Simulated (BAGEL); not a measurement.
**CASPT2(11,9)/6-31G(d) (density fitting with cc-pvqz-jkfit, spherical functions) run of N2H (dinitrogen monohydride)**

Aim: the energy change on altering one bond length of N2H (dinitrogen monohydride) at CASPT2(11,9)/6-31G* (density fitting with cc-pvqz-jkfit, spherical functions), from 2 runs. 

The results are computed with BAGEL 1.2.2.

3 further runs of the same task are left out: 3 that didn't finish.

## 1. The structure to begin with

The species is N2H (3 atoms), meant as a doublet with charge 0. As SMILES, `[N]=N`. The coordinates come from a PBE0-D4/def2-TZVP relaxation.

Bond lengths: N1–N2 1.165 Å, N2–H3 1.057 Å. Angles: N1–N2–H3 117.5°.

## 2. A single-point energy at CASPT2(11,9)/6-31G(d) (density fitting with cc-pvqz-jkfit, spherical functions)

Input file calc.json:

```json
{ "bagel": [

{
  "title": "molecule",
  "basis": "6-31gs.json",
  "df_basis": "cc-pvqz-jkfit",
  "angstrom": "true",
  "geometry": [
    { "atom": "N", "xyz": [       0.710530,      -0.606720,       0.326180 ] },
    { "atom": "N", "xyz": [      -0.268660,      -0.217710,      -0.170100 ] },
    { "atom": "H", "xyz": [      -0.441870,       0.824430,      -0.156080 ] }
  ]
},

{ "title": "hf", "charge": 1 },

{ "title": "casscf", "nstate": 1, "nact": 9, "nclosed": 2, "nspin": 1, "maxiter": 200, "natocc": "true" },

{ "title": "print", "file": "orbitals.molden", "orbitals": "true" },

{ "title": "smith", "method": "caspt2", "ms": "true", "xms": "true", "sssr": "true", "shift": 0.0, "ncore": 2 }

]}
```

The basis set 6-31G* is read from a file made from the Basis Set Exchange's data (not shown).

Command:

```sh
$ BAGEL_NUM_THREADS=1 BAGEL calc.json > calc.out
```

Standard output:

```text
* using 1 threads per process

  ===============================================================
  ===============================================================

  *** Geometry ***

  { "atom" : "N", "xyz" : [      1.342707,     -1.146535,      0.616391 ] },
  { "atom" : "N", "xyz" : [     -0.507694,     -0.411412,     -0.321442 ] },
  { "atom" : "H", "xyz" : [     -0.835013,      1.557947,     -0.294948 ] },

  Number of auxiliary basis functions:      263

  Since a DF basis is specified, we compute 2- and 3-index integrals:
    o Being stored without compression. Storage requirement is 0.002 GB

  Number of basis functions:       30
  Number of electrons      :       15

    * METHOD: MOLECULE                             0.04

  *** RHF ***

  === Nuclear Repulsion ===
    27.7196870100

      * DIIS with orbital gradients will be used.

  === RHF iteration (6-31gs.json) ===
      0       -109.05087312          0.01677608           0.00
      1       -109.07483273          0.00435006           0.00
      2       -109.07706617          0.00185866           0.00
      3       -109.07749038          0.00126257           0.00
      4       -109.07768249          0.00071789           0.00
      5       -109.07784172          0.00028853           0.00
      6       -109.07787341          0.00009867           0.00
      7       -109.07787646          0.00002630           0.00
      8       -109.07787660          0.00000798           0.00
      9       -109.07787661          0.00000434           0.00
     10       -109.07787662          0.00000265           0.00
     11       -109.07787662          0.00000117           0.00
     12       -109.07787662          0.00000050           0.00
     13       -109.07787662          0.00000028           0.00
     14       -109.07787662          0.00000014           0.00
     15       -109.07787662          0.00000006           0.00
     16       -109.07787662          0.00000003           0.00
     17       -109.07787662          0.00000001           0.00
    * SCF iteration converged.

    * Permanent dipole moment:
           (    0.304261,    -0.917387,     0.070895) a.u.

    * METHOD: HF                                   0.06

  ---------------------------
      CASSCF calculation
  ---------------------------

    * nstate   :      1
    * nclosed  :      2
    * nact     :      9
    * nvirt    :     19
  === CASSCF iteration (6-31gs.json) ===

    * Using the second-order algorithm

      0  0      -109.47006458     3.18e-02      0.11

      1  0      -109.52668331     4.60e-03      0.14

      2  0      -109.54383063     1.55e-03      0.15

      3  0      -109.54506864     4.54e-04      0.15

      4  0      -109.54512251     1.46e-04      0.14

      5  0      -109.54512682     5.54e-05      0.14

      6  0      -109.54512740     2.33e-05      0.14

      7  0      -109.54512749     1.02e-05      0.14

      8  0      -109.54512751     4.49e-06      0.15

      9  0      -109.54512751     1.98e-06      0.14

     10  0      -109.54512751     8.74e-07      0.17

     11  0      -109.54512751     3.85e-07      0.18

     12  0      -109.54512751     1.69e-07      0.15

     13  0      -109.54512751     7.44e-08      0.15

     14  0      -109.54512751     3.27e-08      0.14

     15  0      -109.54512751     1.44e-08      0.14

     16  0      -109.54512751     6.27e-09      0.14

    * Second-order optimization converged. *

     guess   0:   closed 11111....            open .....1...

  === FCI iteration ===

      0  0      -109.40894303     5.31e-03      0.00
      1  0      -109.52761369     2.10e-03      0.00
      2  0      -109.54301990     7.31e-04      0.00
      3  0      -109.54485019     2.47e-04      0.00
      4  0      -109.54508555     9.06e-05      0.00
      5  0      -109.54511794     4.29e-05      0.00
      6  0      -109.54512518     2.03e-05      0.00
      7  0      -109.54512697     9.21e-06      0.00
      8  0      -109.54512738     5.02e-06      0.00
      9  0      -109.54512748     2.41e-06      0.00
     10  0      -109.54512751     1.04e-06      0.00
     11  0      -109.54512751     4.24e-07      0.01
     12  0      -109.54512751     2.12e-07      0.01
     13  0      -109.54512751     9.82e-08      0.01
     14  0      -109.54512751     4.65e-08      0.01
     15  0      -109.54512751     2.03e-08      0.01
     16  0      -109.54512751     7.56e-09      0.01
     17  0      -109.54512751     2.85e-09      0.01
     18  0      -109.54512751     1.07e-09      0.01
     19  0      -109.54512751     3.79e-10      0.01
    ** throwing out 1 trial vectors **
     20  0      -109.54512751     1.40e-10      0.01
    ** throwing out 1 trial vectors **
     21  0 *    -109.54512751     5.01e-11      0.00

     * ci vector, state   0, <S^2> = 0.7500
       22222a...     0.9624095498
       2222.a2..     0.1414382486
       222ab2a..    -0.0677351052
       222.2a.2.     0.0613934936
       222a2b.a.    -0.0536068860

    * METHOD: CASSCF                               2.60

    * METHOD: PRINT                                0.00

  === SMITH program ===

    * freezing 2 orbitals

    * Approximate memory requirement for SMITH calulation per MPI process:
      o Storage requirement for T-amplitude, lambda, and residual is 0.00 GB
      o Storage requirement for MO integrals is 0.00 GB
    * Calculating and saving rdm4f

    * Zeroth order energy : state  0       -8.0130938422

    * CASPT2 iteration is performed using redundant basis

      ---- iteration ----

        0    -0.17935712     0.01043010      0.11
        1    -0.18036234     0.00083649      0.11
        2    -0.18037500     0.00009577      0.11
        3    -0.18037515     0.00001102      0.11
        4    -0.18037516     0.00000160      0.11
        5    -0.18037516     0.00000024      0.11

      -------------------

    * CASPT2 energy : state  0     -109.7255026712
        reference weight              0.9506731707

    * METHOD: SMITH                                3.78

  ===============================================================
```

It took 6.6 s on 1 thread of Arm Neoverse V1, shared host; peak memory 0.86 GiB.

## 3. The distorted shape

Input file calc.json:

```json
{ "bagel": [

{
  "title": "molecule",
  "basis": "6-31gs.json",
  "df_basis": "cc-pvqz-jkfit",
  "angstrom": "true",
  "geometry": [
    { "atom": "N", "xyz": [    1.885596,   -1.073547,    0.921735 ] },
    { "atom": "N", "xyz": [   -0.268660,   -0.217710,   -0.170100 ] },
    { "atom": "H", "xyz": [   -0.441870,    0.824430,   -0.156080 ] }
  ]
},
{ "title": "hf", "charge": 1 },
{ "title": "casscf", "nstate": 1, "nact": 9, "nclosed": 2, "nspin": 1, "maxiter": 200, "natocc": "true" },
{ "title": "print", "file": "orbitals.molden", "orbitals": "true" },
{ "title": "smith", "method": "caspt2", "ms": "true", "xms": "true", "sssr": "true", "shift": 0.0, "ncore": 2 }

]}
```

The basis set 6-31G* is read from a file made from the Basis Set Exchange's data (not shown).

Command:

```sh
$ BAGEL_NUM_THREADS=1 BAGEL calc.json > calc.out
```

Standard output:

```text
* using 1 threads per process

  ===============================================================
  ===============================================================

  *** Geometry ***

  { "atom" : "N", "xyz" : [      3.563260,     -2.028710,      1.741827 ] },
  { "atom" : "N", "xyz" : [     -0.507694,     -0.411412,     -0.321442 ] },
  { "atom" : "H", "xyz" : [     -0.835013,      1.557947,     -0.294948 ] },

  Number of auxiliary basis functions:      263

  Since a DF basis is specified, we compute 2- and 3-index integrals:
    o Being stored without compression. Storage requirement is 0.002 GB

  Number of basis functions:       30
  Number of electrons      :       15

    * METHOD: MOLECULE                             0.04

  *** RHF ***

  === Nuclear Repulsion ===
    14.7866570508

      * DIIS with orbital gradients will be used.

  === RHF iteration (6-31gs.json) ===
      0       -107.31932728          0.10364857           0.00
      1       -102.01166370          0.15092772           0.00
      2       -106.65597840          0.10694458           0.00
      3       -106.68871308          0.10666210           0.01
      4       -106.67740647          0.10723149           0.00
      5       -106.77159541          0.10700979           0.00
      6       -107.98423360          0.08009624           0.00
      7       -108.51625505          0.02635065           0.00
      8       -108.58566197          0.01392204           0.00
      9       -108.60747816          0.00469903           0.00
     10       -108.61066492          0.00181148           0.00
     11       -108.61106442          0.00082277           0.00
     12       -108.61138916          0.00055653           0.00
     13       -108.61165641          0.00042757           0.00
     14       -108.61175222          0.00042410           0.00
     15       -108.61184204          0.00042420           0.00
     16       -108.61175363          0.00042381           0.00
     17       -108.60934789          0.00068205           0.00
     18       -108.60996972          0.00050396           0.00
     19       -108.60964117          0.00054257           0.00
     20       -108.60955743          0.00061721           0.00
     21       -108.60779083          0.00108367           0.00
     22       -108.60926001          0.00039722           0.00
     23       -108.60556157          0.00210027           0.00
     24       -108.60772937          0.00054636           0.00
     25       -108.60391047          0.00317613           0.00
     26       -108.60763337          0.00035166           0.00
     27       -108.60576557          0.00127147           0.00
     28       -108.60660234          0.00028394           0.00
     29       -108.60608673          0.00031357           0.00
     30       -108.60571811          0.00032413           0.00
     31       -108.60563685          0.00039556           0.00
     32       -108.60565307          0.00014921           0.00
     33       -108.60565730          0.00001449           0.00
     34       -108.60565675          0.00002854           0.00
     35       -108.60565696          0.00000422           0.00
     36       -108.60565689          0.00000199           0.00
     37       -108.60565686          0.00000049           0.00
     38       -108.60565686          0.00000025           0.00
     39       -108.60565686          0.00000013           0.00
     40       -108.60565686          0.00000005           0.00
     41       -108.60565686          0.00000003           0.00
     42       -108.60565686          0.00000002           0.00
     43       -108.60565686          0.00000001           0.00
     44       -108.60565686          0.00000000           0.00
    * SCF iteration converged.

    * Permanent dipole moment:
           (   -1.280050,    -0.067273,    -0.708992) a.u.

    * METHOD: HF                                   0.16

  ---------------------------
      CASSCF calculation
  ---------------------------

    * nstate   :      1
    * nclosed  :      2
    * nact     :      9
    * nvirt    :     19
  === CASSCF iteration (6-31gs.json) ===

    * Using the second-order algorithm

      0  0      -109.29485553     3.35e-02      0.24

      1  0      -109.35167568     4.75e-03      0.32

      2  0      -109.36005925     5.23e-04      0.32

      3  0      -109.36007780     7.26e-05      0.32

      4  0      -109.36007822     1.84e-05      0.32

      5  0      -109.36007825     4.74e-06      0.32

      6  0      -109.36007825     1.20e-06      0.31

      7  0      -109.36007825     3.03e-07      0.32

      8  0      -109.36007825     7.61e-08      0.32

      9  0      -109.36007825     1.93e-08      0.32

     10  0      -109.36007825     4.97e-09      0.31

    * Second-order optimization converged. *

     guess   0:   closed 111.1.1..            open .....1...

  === FCI iteration ===

      0  0      -109.07997609     2.76e-03      0.01
      1  0      -109.13251363     1.62e-03      0.01
      2  0      -109.14636108     9.53e-04      0.01
      3  0      -109.15600219     7.12e-04      0.01
      4  0      -109.16304722     9.91e-04      0.01
      5  0      -109.17046842     1.15e-03      0.01
      6  0      -109.18507963     1.23e-03      0.01
      7  0      -109.22748488     2.81e-03      0.01
      8  0      -109.31948348     2.72e-03      0.01
      9  0      -109.35030227     1.12e-03      0.01
     10  0      -109.35638419     6.77e-04      0.01
     11  0      -109.35863242     3.65e-04      0.01
     12  0      -109.35945822     2.64e-04      0.01
     13  0      -109.35981744     1.61e-04      0.01
     14  0      -109.35996221     9.10e-05      0.01
     15  0      -109.36002197     6.41e-05      0.01
     16  0      -109.36005313     5.16e-05      0.01
     17  0      -109.36006983     3.58e-05      0.01
     18  0      -109.36007625     1.77e-05      0.01
     19  0      -109.36007777     7.58e-06      0.01
    ** throwing out 1 trial vectors **
     20  0      -109.36007808     4.08e-06      0.01
    ** throwing out 1 trial vectors **
     21  0      -109.36007818     2.85e-06      0.01
    ** throwing out 1 trial vectors **
     22  0      -109.36007823     1.62e-06      0.01
    ** throwing out 1 trial vectors **
     23  0      -109.36007824     1.05e-06      0.01
    ** throwing out 1 trial vectors **
     24  0      -109.36007825     6.56e-07      0.01
    ** throwing out 1 trial vectors **
     25  0      -109.36007825     4.62e-07      0.01
    ** throwing out 1 trial vectors **
     26  0      -109.36007825     3.10e-07      0.01
    ** throwing out 1 trial vectors **
     27  0      -109.36007825     1.72e-07      0.01
    ** throwing out 1 trial vectors **
     28  0      -109.36007825     9.37e-08      0.01
    ** throwing out 1 trial vectors **
     29  0      -109.36007825     5.93e-08      0.01
    ** throwing out 1 trial vectors **
     30  0      -109.36007825     4.56e-08      0.01
    ** throwing out 1 trial vectors **
     31  0      -109.36007825     2.37e-08      0.01
    ** throwing out 1 trial vectors **
     32  0      -109.36007825     1.41e-08      0.01
    ** throwing out 1 trial vectors **
     33  0      -109.36007825     1.13e-08      0.01
    ** throwing out 1 trial vectors **
     34  0      -109.36007825     8.12e-09      0.01
    ** throwing out 1 trial vectors **
     35  0      -109.36007825     4.50e-09      0.01
    ** throwing out 1 trial vectors **
     36  0      -109.36007825     2.56e-09      0.01
    ** throwing out 1 trial vectors **
     37  0      -109.36007825     1.41e-09      0.01
    ** throwing out 1 trial vectors **
     38  0      -109.36007825     8.46e-10      0.01
    ** throwing out 1 trial vectors **
     39  0      -109.36007825     4.87e-10      0.01
    ** throwing out 1 trial vectors **
     40  0      -109.36007825     3.62e-10      0.01
    ** throwing out 1 trial vectors **
     41  0      -109.36007825     2.50e-10      0.01
    ** throwing out 1 trial vectors **
     42  0      -109.36007825     1.67e-10      0.01
    ** throwing out 1 trial vectors **
     43  0 *    -109.36007825     9.86e-11      0.01

     * ci vector, state   0, <S^2> = 0.7500
       22222a...    -0.4455466636
       2222.a2..    -0.3954837207
       222.2a.2.    -0.3041535854
       222..a22.    -0.2833945222
       2222aba..    -0.2775973912
       222a2b.a.     0.2250184910
       222baaab.     0.2194430973
       222ababa.     0.2160290162
       222a.b2a.     0.2045783441
       222.aba2.    -0.1941876031
       2222baa..    -0.1388982699
       2222aab..    -0.1386991213
       222baaba.     0.1146725411
       222abaab.     0.1145744794
       222a2a.b.     0.1127162418
       222b2a.a.     0.1123022492
       222aaabb.     0.1031821852
       222bbaaa.     0.1030429078
       222b.a2a.     0.1023631669
       222a.a2b.     0.1022151772
       222.aab2.    -0.0973343089
       222.baa2.    -0.0968532942

    * METHOD: CASSCF                               3.71

    * METHOD: PRINT                                0.00

  === SMITH program ===

    * freezing 2 orbitals

    * Approximate memory requirement for SMITH calulation per MPI process:
      o Storage requirement for T-amplitude, lambda, and residual is 0.00 GB
      o Storage requirement for MO integrals is 0.00 GB
    * Calculating and saving rdm4f

    * Zeroth order energy : state  0       -5.8778608911

    * CASPT2 iteration is performed using redundant basis

      ---- iteration ----

        0    -0.17591872     0.00957584      0.12
        1    -0.17676073     0.00093496      0.12
        2    -0.17677793     0.00012495      0.12
        3    -0.17677815     0.00001469      0.12
        4    -0.17677816     0.00000190      0.12
        5    -0.17677816     0.00000027      0.12

      -------------------

    * CASPT2 energy : state  0     -109.5368564068
        reference weight              0.9449544541

    * METHOD: SMITH                                3.93

  ===============================================================
```

It took 8.1 s on 1 thread of Arm Neoverse V1, shared host; peak memory 0.86 GiB.

## 4. Summary of results

Level: CASPT2(11,9)/6-31G* (density fitting with cc-pvqz-jkfit, spherical functions), 2 core orbitals frozen.

```
                                                         quantity          value
                                        first shape: total energy  -109.72550 Eh
                                    distorted shape: total energy  -109.53686 Eh
energy change with the N1–N2 bond stretched from 1.165 to 2.562 Å       5.133 eV
```

With the N1–N2 bond stretched from 1.165 to 2.562 Å the energy rises by 5.13 eV (495 kJ/mol). The first shape isn't relaxed at this level, so the change isn't measured from a minimum. 
